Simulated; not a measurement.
System: Cu3AsS4 (Pmn2₁, No. 31). Method: rVV10 (PAW).

Numerical settings: plane-wave cutoff 520 eV, 6×6×6 k mesh, Fermi–Dirac smearing 0.01 eV, no spin polarisation, scalar-relativistic PAW data made under PBE.

Cell (relaxed at this level):

Space group Pmn2₁ (No. 31); a = 7.5036 Å, b = 6.5085 Å, c = 6.2264 Å, α = β = γ = 90.00°

```
atom  site  symmetry       x       y       z
----  ----  --------  ------  ------  ------
Cu      2a       m..  0.5000  0.1627  0.0047
Cu      4b         1  0.2501  0.6712  0.0082
As      2a       m..  0.0000  0.1693  0.0028
S       2a       m..  0.0000  0.1709  0.3750
S       2a       m..  0.5000  0.1629  0.3757
S       4b         1  0.2479  0.6608  0.3776
```

Predict the bulk modulus and pressure derivative B′ of the bulk modulus.


- bulk modulus: 70.8 GPa
- pressure derivative B′ of the bulk modulus: 4.8

Note: the gap of the solid is closed in this run; this level leaves the solid without a gap, although one is measured; the bulk modulus comes from volumes at which shape and atoms were relaxed.

Computed values are for the static lattice.

The result took roughly 4 core-hours.

The program is a code for electronic structure.
